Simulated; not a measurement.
Job for the program: R-B3LYP/def2-TZVPPD on CH3F (SMILES CF) with ghost functions, monomers drawn apart or pushed together. Files ending in .json are basis or fitting sets from the Basis Set Exchange.

Input:
```yaml
crystal:
  periodic: [false, false, false]
  atoms:
    - {symbol: C, position_ang: [-0.57559827, -0.12754551, -0.26769567]}
    - {symbol: F, position_ang: [0.33471154, -1.13373242, 0.06467299]}
    - {symbol: H, position_ang: [-1.44611109, -0.59052219, -0.73301743]}
    - {symbol: H, position_ang: [-0.86134994, 0.39414884, 0.64465849]}
    - {symbol: H, position_ang: [-0.09280936, 0.55699677, -0.96554066]}
basis:
  gaussian:
    orbitals: def2-TZVPPD.json
    ghost_atoms:
      - {symbol: C, position_ang: [0.70410570, -0.85172457, 3.75210219]}
      - {symbol: Cl, position_ang: [-0.45010427, 0.52542055, 3.86464791]}
      - {symbol: H, position_ang: [0.77890487, -1.14319119, 2.70989589]}
      - {symbol: H, position_ang: [1.66363854, -0.51592056, 4.13305736]}
      - {symbol: H, position_ang: [0.31503615, -1.66453490, 4.35753800]}
hamiltonian:
  xc: {name: B3LYP}
scf: {lower_state_search: off}
```

The head of its log:

```
WARN dft: RAYON_NUM_THREADS=1 ignored (pool sized by the plan → 1); use --threads N
Functional definition: B3LYP
these checks for a lower state are left out or cut short: stability, starts, cluster_reference, orbital_swaps, neighbouring_geometries, increment
integrals: 0.18 GiB planned
1183 factors; their error is unknown
mean field: 1.43 GiB planned
mean field evaluation 1: about -3801.8624 eV, gradient 3.5e1 eV
mean field evaluation 2: about -3801.3844 eV, gradient 3.9e1 eV
```

Question: Give the final energy of this run.

Answer: -139.8099 hartree.
